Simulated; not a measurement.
Input file for the program: R-PBE0/def2-TZVPPD on H2O (SMILES O) with ghost functions, monomers drawn apart or pushed together. Files ending in .json are basis or fitting sets from the Basis Set Exchange.

Input:
```yaml
crystal:
  periodic: [false, false, false]
  atoms:
    - {symbol: O, position_ang: [0.01108668, -0.48708049, -0.14963057]}
    - {symbol: H, position_ang: [-0.72461800, -0.57597182, 0.46702976]}
    - {symbol: H, position_ang: [0.73591533, -0.17960363, 0.40665172]}
basis:
  gaussian:
    orbitals: def2-TZVPPD.json
    ghost_atoms:
      - {symbol: C, position_ang: [-1.70465956, -0.46387183, 4.18083303]}
      - {symbol: C, position_ang: [-0.74277526, 0.45235201, 4.05072908]}
      - {symbol: C, position_ang: [0.67765345, 0.15526872, 4.12132513]}
      - {symbol: C, position_ang: [1.64013273, 1.06034183, 3.93138541]}
      - {symbol: H, position_ang: [-1.46899038, -1.50603795, 4.36282141]}
      - {symbol: H, position_ang: [-2.75176451, -0.20077901, 4.11706061]}
      - {symbol: H, position_ang: [-1.01105434, 1.48898345, 3.86762805]}
      - {symbol: H, position_ang: [0.94567698, -0.87645797, 4.33062588]}
      - {symbol: H, position_ang: [2.68733171, 0.79610473, 3.98850929]}
      - {symbol: H, position_ang: [1.40469296, 2.09696947, 3.71985860]}
hamiltonian:
  xc: {name: PBE0}
scf: {lower_state_search: off}
```

It printed:

```
WARN dft: RAYON_NUM_THREADS=1 ignored (pool sized by the plan → 1); use --threads N
Functional definition: PBE0
these checks for a lower state are left out or cut short: stability, starts, cluster_reference, orbital_swaps, neighbouring_geometries, increment
integrals: 0.23 GiB planned
1238 factors; their error is unknown
mean field: 2.07 GiB planned
mean field evaluation 1: about -2074.4873 eV, gradient 5.0e1 eV
mean field evaluation 2: about -2067.2002 eV, gradient 8.0e1 eV
mean field evaluation 4: about -2078.4876 eV, gradient 2.8e-1 eV
mean field evaluation 8: about -2078.4941 eV, gradient 2.2e-1 eV
mean field -2078.49416231 eV, -76.3832516110 hartree, gradient 6.7e-6 eV, S^2 0.000000; 0 other end points of the search recorded, 0 dependent functions left out
reference -2078.49419176 eV, -76.3832526934 hartree; 5, 5 occupied and 319, 319 virtual orbitals, 1238 factors
Total energy: -2078.49419176 eV, -76.3832526934 hartree
Checks for a lower state left out: stability, starts, cluster_reference, orbital_swaps, neighbouring_geometries, increment
```

Self-consistency was reached.

Cost: around 5 core-seconds (rough).
